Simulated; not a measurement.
**AlClH2O (built from SMILES [OH][AlH][Cl]): search for a transition state**

Wanted: the transition state of a 1,1-elimination (form Cl2–H3 and break Al1–Cl2, Al1–H3). The guess is relaxed with those distances held, a saddle search follows, and vibrations and two downhill relaxations check it.

Method: PBE0-D4, def2-SVP first, then def2-TZVP; program: unnamed code, Gaussian basis.

114 further runs of the same task are left out: 114 set aside as unsound or not needed.

**1. The system as given**

The guess: 5 atoms, charge 0, spin multiplicity 1.

Atoms are counted from 1 here; the program's logs count them from 0.

Bond lengths: Al1–H3 1.539 Å, Al1–O4 1.638 Å, O4–H5 0.952 Å. Angles: H3–Al1–O4 168.6°, Al1–O4–H5 177.6°.

As a file:

```mol
AlClH2O
  3D, bonds by distance, orders not assigned

  5  3  0  0  0  0  0  0  0  0999 V2000
    0.0027    0.0563    0.0563 Al  0  0
    1.4026   -2.1847   -1.5198 Cl  0  0
    1.1674   -0.8284   -0.4220 H   0  0
   -1.0081    1.1521    0.7361 O   0  0
   -1.5647    1.8046    1.1493 H   0  0
  1  3  8  0
  1  4  8  0
  4  5  8  0
M  END
```

Distances that are to change: Cl2–H3 1.76 Å, Al1–Cl2 3.08 Å, Al1–H3 1.54 Å.

**2. Constrained relaxation of the guess**

Input file hold/in.yaml:

```yaml
crystal:
  periodic: [false, false, false]
  atoms:
    - {symbol: Al, position_ang: [0.002700, 0.056300, 0.056300]}
    - {symbol: Cl, position_ang: [1.402600, -2.184700, -1.519800]}
    - {symbol: H, position_ang: [1.167400, -0.828400, -0.422000]}
    - {symbol: O, position_ang: [-1.008100, 1.152100, 0.736100]}
    - {symbol: H, position_ang: [-1.564700, 1.804600, 1.149300]}
basis:
  gaussian: {orbitals: def2-SVP}
hamiltonian: {xc: pbe0, dispersion: d4}
relax: {f_tol: 0.04, max_steps: 150, escape_saddle: false, constraints: [{distance: [1, 2]}, {distance: [0, 1]}, {distance: [0, 2]}]}
```

On the command line:

```console
dft run in.yaml --threads 2 --pin off --events-out ev --progress --plain --max-ram 4352MiB
```

The runs that follow: Force constants to start from; Saddle search in the small basis; Saddle search in triple zeta; Vibrations at the point found; Relaxing after a step of 0.30 Å one way along the mode; Relaxing after a step of 0.30 Å the other way along the mode.

Before running it: what results should come out? Wanted: imaginary mode; barrier from the start side; barrier from the end side; energy of the step; pairs that change; zero-point energy at the saddle.

The runs gave:

```
                       quantity                                         value
                 imaginary mode                                    1007i cm⁻¹
    barrier from the start side                                  287.2 kJ/mol
      barrier from the end side                                   72.5 kJ/mol
             energy of the step                                 +214.7 kJ/mol
              pairs that change  Cl2–H3 formed, Al1–Cl2 broken, Al1–H3 broken
zero-point energy at the saddle                                      0.495 eV
```

The point has a single imaginary mode (1007i cm⁻¹), as a transition state must. The two relaxations end on the structures that were planned. At PBE0-D4/def2-TZVP the electronic barrier is 287.2 kJ/mol, about 116 kT at 298 K, and the step runs 214.7 kJ/mol uphill. The barrier is thin enough for tunnelling; the leading (Wigner) term alone is a factor of 2.0 at 298 K. These are plain relaxations, not an intrinsic reaction coordinate.

Cost: 122 of the runs behind this (inputs of 2 to 5 atoms) needed 0.1 to 36 s of wall time each (median 1.1 s), on 2 threads of Arm Neoverse V2. Among them: PBE0-D4/def2-SVP (5 runs, 5 atoms), 0.6 to 13 s each; PBE0-D4/def2-TZVPP (5 runs, 2 to 5 atoms), 0.2 to 1.3 s each; PBE0-D4/def2-TZVP relaxation (2 runs, 2 to 3 atoms), 0.8 to 1.8 s each; PBE0-D4/def2-TZVP vibrational analysis (5 runs, 2 to 5 atoms), 1.4 to 27 s each; PBE0-D4/def2-TZVP (2 runs, 5 atoms), 14 to 36 s each. The times give a sense of scale, and aren't a controlled comparison. The hosts were shared with other jobs. The program was a development build.
